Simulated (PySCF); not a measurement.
Gas-phase reaction: 4 F2 + C6H6 → CH3CHF2 + 2 C2HF3

Method: PySCF energies (xtb for GFN2) plus ideal-gas RRHO corrections (1 bar). † marks an energy on the PBE0/def2-TZVP geometry and frequencies; other levels use their own. MP2 freezes the core. 6-31G* has spherical d functions here. All species are closed-shell singlets. B3LYP is the form with VWN-RPA correlation. MP2 isn't extrapolated to the basis-set limit; its ΔH°(298 K) is -1635.0 kJ in def2-SVP and -1629.3 kJ in def2-TZVPP. The harmonic model lacks anharmonicity and excited electronic states, which grow with temperature; levels with a mode under 35 cm⁻¹ are left out. Internal rotation in CH3CHF2 is treated as a harmonic vibration of one conformer, which makes the entropy rough.

```json
[
 {"level": "B3LYP/def2-TZVP†", "ΔE electronic, kJ": "-1609", "ΔH°(298 K), kJ": "-1591", "ΔS°(298 K), J/K": "-212", "ΔG°(2500 K), kJ": "-1086"},
 {"level": "BLYP/def2-TZVP†", "ΔE electronic, kJ": "-1518", "ΔH°(298 K), kJ": "-1501", "ΔS°(298 K), J/K": "-212", "ΔG°(2500 K), kJ": "-995"},
 {"level": "GFN2-xTB", "ΔE electronic, kJ": "-1363", "ΔH°(298 K), kJ": "-1344", "ΔS°(298 K), J/K": "-207", "ΔG°(2500 K), kJ": "-848"},
 {"level": "HF/6-31G*", "ΔE electronic, kJ": "-1792", "ΔH°(298 K), kJ": "-1770", "ΔS°(298 K), J/K": "-215", "ΔG°(2500 K), kJ": "-1253"},
 {"level": "HF/def2-TZVP†", "ΔE electronic, kJ": "-1822", "ΔH°(298 K), kJ": "-1804", "ΔS°(298 K), J/K": "-212", "ΔG°(2500 K), kJ": "-1299"},
 {"level": "MP2/def2-TZVPP†", "ΔE electronic, kJ": "-1647", "ΔH°(298 K), kJ": "-1629", "ΔS°(298 K), J/K": "-212", "ΔG°(2500 K), kJ": "-1124"},
 {"level": "PBE0/def2-TZVP", "ΔE electronic, kJ": "-1642", "ΔH°(298 K), kJ": "-1624", "ΔS°(298 K), J/K": "-212", "ΔG°(2500 K), kJ": "-1119"},
 {"level": "r2SCAN/def2-TZVP†", "ΔE electronic, kJ": "-1623", "ΔH°(298 K), kJ": "-1606", "ΔS°(298 K), J/K": "-212", "ΔG°(2500 K), kJ": "-1101"},
 {"level": "ωB97M-V/def2-TZVP†", "ΔE electronic, kJ": "-1640", "ΔH°(298 K), kJ": "-1623", "ΔS°(298 K), J/K": "-212", "ΔG°(2500 K), kJ": "-1117"}
]
```
ΔH° is lowest at HF/def2-TZVP† and highest at GFN2-xTB. No reference value is set beside these.
